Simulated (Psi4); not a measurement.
# LiH (SMILES [LiH]): CCSD(T)/6-311+G(d,p) (sweep point 7)

What is the energy change on altering one bond length of LiH at CCSD(T)/6-311+G** (sweep point 7)? 

The results are computed with Psi4 1.11.

**1. Starting point**

LiH has 2 atoms, charge 0, and is taken as a singlet. SMILES: `[LiH]`. The bond length is the measured one.

Bond lengths: Li1–H2 1.596 Å.

**2. The energy at CCSD(T)/6-311+G(d,p) (sweep point 7)**

The input, hli.dat:

```
memory 1600 mb

molecule {
  Li     0.000000     0.000000     0.000000
  H      0.000000     0.000000     1.595700
  symmetry c1
}

set {
  basis           6-311+G**
  puream          true
  scf_type        pk
  num_frozen_docc 0
}

energy("ccsd(t)")
```

The run is started by

```console
psi4 -i hli.dat -o hli.out -n 1
```

hli.out (excerpt; [...] marks lines left out):

```text
[...]
  Running in c1 symmetry.
[...]
  Nuclear repulsion =    0.994881012727956
[...]
  Multiplicity = 1
[...]
  Nalpha       = 2
  Nbeta        = 2
[...]
    Number of basis functions: 28
[...]
   @RHF iter   1:    -7.97135803134463   -2.67004e-01   3.87841e-03 ADIIS/DIIS
[...]
   @RHF iter   8:    -7.98578932483524   -1.44773e-12   2.95160e-09 DIIS
[...]
    Orbital Energies [Eh]
    ---------------------
    Doubly Occupied:
       1A     -2.447428     2A     -0.301464
    Virtual:
       3A     -0.007217     4A      0.015212     5A      0.015212
       6A      0.023353     7A      0.028018     8A      0.057218
       9A      0.057218    10A      0.112682    11A      0.144964
      12A      0.167436    13A      0.167436    14A      0.237317
      15A      0.531779    16A      0.568899    17A      0.568899
      18A      0.580254    19A      0.580254    20A      0.602913
      21A      0.602913    22A      0.616403    23A      0.843538
      24A      1.856298    25A      1.856298    26A      2.119191
[...]
  @RHF Final Energy:    -7.98578932483524
   => Energetics <=
    Nuclear Repulsion Energy =              0.9948810127279565
    One-Electron Energy =                 -12.4635567935735381
    Two-Electron Energy =                   3.4828864560103376
    Total Energy =                         -7.9857893248352436
[...]
 Multipole Moments:
 ------------------------------------------------------------------------------------
     Multipole            Electronic (a.u.)      Nuclear  (a.u.)        Total (a.u.)
 ------------------------------------------------------------------------------------
 L = 1.  Multiply by 2.5417464519 to convert [e a0] to [Debye]
 Dipole X            :          0.0000000            0.0000000            0.0000000
 Dipole Y            :          0.0000000            0.0000000            0.0000000
 Dipole Z            :         -3.8609274            1.5004326           -2.3604948
 Magnitude           :                                                    2.3604948
[...]
      * MP2 total energy                      =   -8.021839453014197
[...]
      * CCSD total energy                     =   -8.032009226115782
[...]
      * CCSD(T) total energy                  =   -8.032069635402646
[...]
```

Wall time 1.6 s (1 thread of Intel Xeon 6975P-C (Granite Rapids), shared host); peak memory 0.2 GiB.

**3. The distorted shape**

The input, hli.dat:

```
memory 1600 mb

molecule {
  0 1
  Li     0.000000     0.000000    -0.319100
  H      0.000000     0.000000     1.595700
  symmetry c1
}

set basis 6-311+G**
set reference rhf
set puream true
set scf_type pk
set num_frozen_docc 0

e = energy('ccsd(t)')
```

The run is started by

```console
psi4 hli.dat hli.out -n 1
```

hli.out (excerpt; [...] marks lines left out):

```text
[...]
  Running in c1 symmetry.
[...]
  Nuclear repulsion =    0.829084829752455
[...]
  Multiplicity = 1
[...]
  Nalpha       = 2
  Nbeta        = 2
[...]
    Number of basis functions: 28
[...]
   @RHF iter   1:    -7.96088624473526   -2.64803e-01   3.70727e-03 DIIS/ADIIS
[...]
   @RHF iter   8:    -7.97746806473895   -2.67875e-12   4.09236e-09 DIIS
[...]
    Orbital Energies [Eh]
    ---------------------
    Doubly Occupied:
       1A     -2.475981     2A     -0.283856
    Virtual:
       3A     -0.011848     4A      0.014627     5A      0.014627
       6A      0.020296     7A      0.028856     8A      0.053891
       9A      0.053891    10A      0.112069    11A      0.139421
      12A      0.161310    13A      0.161310    14A      0.219357
      15A      0.551236    16A      0.560592    17A      0.560592
      18A      0.567140    19A      0.567140    20A      0.579977
      21A      0.590023    22A      0.590023    23A      0.759100
      24A      1.780987    25A      1.780987    26A      2.039699
[...]
  @RHF Final Energy:    -7.97746806473895
   => Energetics <=
    Nuclear Repulsion Energy =              0.8290848297524548
    One-Electron Energy =                 -12.0934318977566733
    Two-Electron Energy =                   3.2868790032652644
    Total Energy =                         -7.9774680647389538
[...]
 Multipole Moments:
 ------------------------------------------------------------------------------------
     Multipole            Electronic (a.u.)      Nuclear  (a.u.)        Total (a.u.)
 ------------------------------------------------------------------------------------
 L = 1.  Multiply by 2.5417464519 to convert [e a0] to [Debye]
 Dipole X            :          0.0000000            0.0000000            0.0000000
 Dipole Y            :         -0.0000000            0.0000000           -0.0000000
 Dipole Z            :         -4.4694901            1.8004815           -2.6690086
 Magnitude           :                                                    2.6690086
[...]
      * MP2 total energy                      =   -8.012829303638719
[...]
      * CCSD total energy                     =   -8.023503102207890
[...]
      * CCSD(T) total energy                  =   -8.023567138599855
[...]
```

Run time: 1.7 s. Hardware: 1 thread of Intel Xeon 6975P-C (Granite Rapids), shared host; peak memory 0.2 GiB.

**4. Results**

At CCSD(T)/6-311+G** (sweep point 7):

| quantity | value |
| --- | --- |
| first shape: total energy | -8.03207 Eh |
| first shape: HOMO energy (Hartree–Fock orbitals) | -8.20 eV |
| first shape: LUMO energy (Hartree–Fock orbitals) | -0.20 eV |
| first shape: HOMO–LUMO gap (Hartree–Fock orbitals) | 8.01 eV |
| first shape: correlation energy | -46.3 mEh |
| first shape: (T) correction | -0.06 mEh |
| first shape: T1 diagnostic | 0.011 |
| distorted shape: total energy | -8.02357 Eh |
| distorted shape: HOMO energy (Hartree–Fock orbitals) | -7.72 eV |
| distorted shape: LUMO energy (Hartree–Fock orbitals) | -0.32 eV |
| distorted shape: HOMO–LUMO gap (Hartree–Fock orbitals) | 7.40 eV |
| distorted shape: correlation energy | -46.1 mEh |
| distorted shape: (T) correction | -0.06 mEh |
| distorted shape: T1 diagnostic | 0.017 |
| energy change with the Li1–H2 bond stretched from 1.596 to 1.915 Å | 0.231 eV |

In words: With the Li1–H2 bond stretched from 1.596 to 1.915 Å the energy rises by 0.23 eV (22.3 kJ/mol). The first shape isn't relaxed at this level, so the change isn't measured from a minimum. The triples (first shape) make up 0.1 % of the correlation energy. The triples (distorted shape) make up 0.1 % of the correlation energy.
